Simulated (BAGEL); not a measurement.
# C3H4F2 (SMILES C/C(F)=C\F) at HF/STO-3G (density fitting with qzvpp-jkfit)

Aim: the energy change on altering one bond length of C3H4F2 at HF/STO-3G (density fitting with qzvpp-jkfit), from 2 runs. 

The calculation is run with BAGEL 1.2.2.

## 1. Starting point

C3H4F2 has 9 atoms, charge 0, and is taken as a singlet. As SMILES, `C/C(F)=C\F`. The coordinates come from a GFN2-xTB relaxation.

Bond lengths: C1–C2 1.490 Å, C2–F3 1.350 Å, C2–C4 1.325 Å, C4–F5 1.342 Å, C1–H6 1.089 Å, C1–H7 1.086 Å, C1–H8 1.088 Å, C4–H9 1.078 Å. Some angles: C1–C2–F3 115.2°, C1–C2–C4 127.6°, F3–C2–C4 117.2°, C2–C4–F5 120.6°, C2–C1–H6 110.4°, C2–C1–H7 109.4°, C2–C1–H8 110.4°, C2–C4–H9 125.7°, F5–C4–H9 113.8°, H6–C1–H7 109.3°.

## 2. The energy at HF/STO-3G (density fitting with qzvpp-jkfit)

Contents of input.json:

```json
{ "bagel": [

{
  "title": "molecule",
  "basis": "sto-3g",
  "df_basis": "qzvpp-jkfit",
  "angstrom": true,
  "geometry": [
    { "atom": "C", "xyz": [   -0.061960,   -0.863120,   -0.765330 ] },
    { "atom": "C", "xyz": [    0.387920,    0.017080,    0.350140 ] },
    { "atom": "F", "xyz": [    1.507520,   -0.387770,    0.986750 ] },
    { "atom": "C", "xyz": [   -0.180700,    1.134260,    0.777980 ] },
    { "atom": "F", "xyz": [   -1.295560,    1.600020,    0.193990 ] },
    { "atom": "H", "xyz": [   -1.068130,   -1.232650,   -0.574760 ] },
    { "atom": "H", "xyz": [    0.617450,   -1.705420,   -0.857910 ] },
    { "atom": "H", "xyz": [   -0.078520,   -0.309430,   -1.702290 ] },
    { "atom": "H", "xyz": [    0.171970,    1.747040,    1.591430 ] }
  ]
},
{
  "title": "hf"
},
{
  "title": "print",
  "file": "orbitals.molden",
  "orbitals": true
}

]}
```

Started as:

```bash
BAGEL_NUM_THREADS=1 BAGEL input.json > input.out
```

What it wrote:

```text
* using 1 threads per process

  ===============================================================
  ===============================================================

  *** Geometry ***

  { "atom" : "C", "xyz" : [     -0.117087,     -1.631060,     -1.446264 ] },
  { "atom" : "C", "xyz" : [      0.733063,      0.032277,      0.661669 ] },
  { "atom" : "F", "xyz" : [      2.848800,     -0.732779,      1.864687 ] },
  { "atom" : "C", "xyz" : [     -0.341474,      2.143441,      1.470169 ] },
  { "atom" : "F", "xyz" : [     -2.448254,      3.023600,      0.366588 ] },
  { "atom" : "H", "xyz" : [     -2.018473,     -2.329371,     -1.086139 ] },
  { "atom" : "H", "xyz" : [      1.166811,     -3.222777,     -1.621215 ] },
  { "atom" : "H", "xyz" : [     -0.148381,     -0.584738,     -3.216862 ] },
  { "atom" : "H", "xyz" : [      0.324976,      3.301427,      3.007367 ] },

  Number of auxiliary basis functions:      451

  Since a DF basis is specified, we compute 2- and 3-index integrals:
    o Being stored without compression. Storage requirement is 0.003 GB

  Number of basis functions:       29
  Number of electrons      :       40

    * METHOD: MOLECULE                             0.13

  *** RHF ***

  === Nuclear Repulsion ===
   172.5128260046

      * DIIS with orbital gradients will be used.

  === RHF iteration (sto-3g) ===
      0       -310.47942614          0.01756348           0.02
      1       -310.56446230          0.00454170           0.02
      2       -310.57063792          0.00126589           0.02
      3       -310.57137494          0.00031101           0.02
      4       -310.57140934          0.00011363           0.02
      5       -310.57141483          0.00000987           0.02
      6       -310.57141487          0.00000225           0.02
      7       -310.57141488          0.00000085           0.02
      8       -310.57141488          0.00000025           0.02
      9       -310.57141488          0.00000005           0.02
     10       -310.57141488          0.00000001           0.02
     11       -310.57141488          0.00000000           0.02
    * SCF iteration converged.

    * Permanent dipole moment:
           (    0.008395,     0.142285,     0.123450) a.u.

    * METHOD: HF                                   0.25

    * METHOD: PRINT                                0.00

  ===============================================================
```

It took 0.54 s on 1 thread of Arm Neoverse V2, shared host.

## 3. The distorted shape, same level

Contents of input.json:

```json
{ "bagel" : [

{
  "title" : "molecule",
  "basis" : "sto-3g",
  "df_basis" : "qzvpp-jkfit",
  "angstrom" : true,
  "geometry" : [
    { "atom" : "C", "xyz" : [       0.441092,      -0.678367,      -0.860609 ] },
    { "atom" : "C", "xyz" : [       0.890972,       0.201833,       0.254861 ] },
    { "atom" : "F", "xyz" : [       2.010572,      -0.203017,       0.891471 ] },
    { "atom" : "C", "xyz" : [       0.322352,       1.319013,       0.682701 ] },
    { "atom" : "F", "xyz" : [      -0.792508,       1.784773,       0.098711 ] },
    { "atom" : "H", "xyz" : [      -1.068130,      -1.232650,      -0.574760 ] },
    { "atom" : "H", "xyz" : [       1.120502,      -1.520667,      -0.953189 ] },
    { "atom" : "H", "xyz" : [       0.424532,      -0.124677,      -1.797569 ] },
    { "atom" : "H", "xyz" : [       0.675022,       1.931793,       1.496151 ] }
  ]
},

{
  "title" : "hf"
},

{
  "title" : "print",
  "file" : "orbitals.molden",
  "orbitals" : true
}

]}
```

Started as:

```bash
BAGEL_NUM_THREADS=1 BAGEL input.json > input.out
```

What it wrote:

```text
* using 1 threads per process

  ===============================================================
  ===============================================================

  *** Geometry ***

  { "atom" : "C", "xyz" : [      0.833543,     -1.281928,     -1.626315 ] },
  { "atom" : "C", "xyz" : [      1.683693,      0.381409,      0.481617 ] },
  { "atom" : "F", "xyz" : [      3.799430,     -0.383647,      1.684636 ] },
  { "atom" : "C", "xyz" : [      0.609157,      2.492573,      1.290118 ] },
  { "atom" : "F", "xyz" : [     -1.497623,      3.372732,      0.186537 ] },
  { "atom" : "H", "xyz" : [     -2.018473,     -2.329371,     -1.086139 ] },
  { "atom" : "H", "xyz" : [      2.117442,     -2.873644,     -1.801266 ] },
  { "atom" : "H", "xyz" : [      0.802249,     -0.235605,     -3.396913 ] },
  { "atom" : "H", "xyz" : [      1.275607,      3.650560,      2.827316 ] },

  Number of auxiliary basis functions:      451

  Since a DF basis is specified, we compute 2- and 3-index integrals:
    o Being stored without compression. Storage requirement is 0.003 GB

  Number of basis functions:       29
  Number of electrons      :       40

    * METHOD: MOLECULE                             0.13

  *** RHF ***

  === Nuclear Repulsion ===
   170.7802847054

      * DIIS with orbital gradients will be used.

  === RHF iteration (sto-3g) ===
      0       -310.34455566          0.01904225           0.02
      1       -310.44134911          0.00554984           0.02
      2       -310.44988402          0.00143796           0.02
      3       -310.45079740          0.00041135           0.02
      4       -310.45085218          0.00012637           0.02
      5       -310.45085966          0.00001719           0.02
      6       -310.45085977          0.00000495           0.02
      7       -310.45085978          0.00000140           0.02
      8       -310.45085978          0.00000040           0.02
      9       -310.45085978          0.00000013           0.02
     10       -310.45085978          0.00000003           0.02
     11       -310.45085978          0.00000001           0.02
    * SCF iteration converged.

    * Permanent dipole moment:
           (   -0.044524,     0.080246,     0.110939) a.u.

    * METHOD: HF                                   0.25

    * METHOD: PRINT                                0.00

  ===============================================================
```

It took 0.54 s on 1 thread of Arm Neoverse V2, shared host.

## 4. Results

Level: HF/STO-3G (density fitting with qzvpp-jkfit).

| quantity | value |
| --- | --- |
| first shape: total energy | -310.57141 Eh |
| first shape: dipole moment | 0.48 D |
| first shape: HOMO energy | -7.43 eV |
| first shape: LUMO energy | 8.48 eV |
| first shape: HOMO–LUMO gap | 15.91 eV |
| distorted shape: total energy | -310.45086 Eh |
| distorted shape: dipole moment | 0.37 D |
| distorted shape: HOMO energy | -7.29 eV |
| distorted shape: LUMO energy | 7.14 eV |
| distorted shape: HOMO–LUMO gap | 14.43 eV |
| energy change with the C1–H6 bond stretched from 1.089 to 1.633 Å | 3.280 eV |

What this shows: With the C1–H6 bond stretched from 1.089 to 1.633 Å the energy rises by 3.28 eV (317 kJ/mol). The first shape isn't relaxed at this level, so the change isn't measured from a minimum. The minimal basis adds a large error of its own.
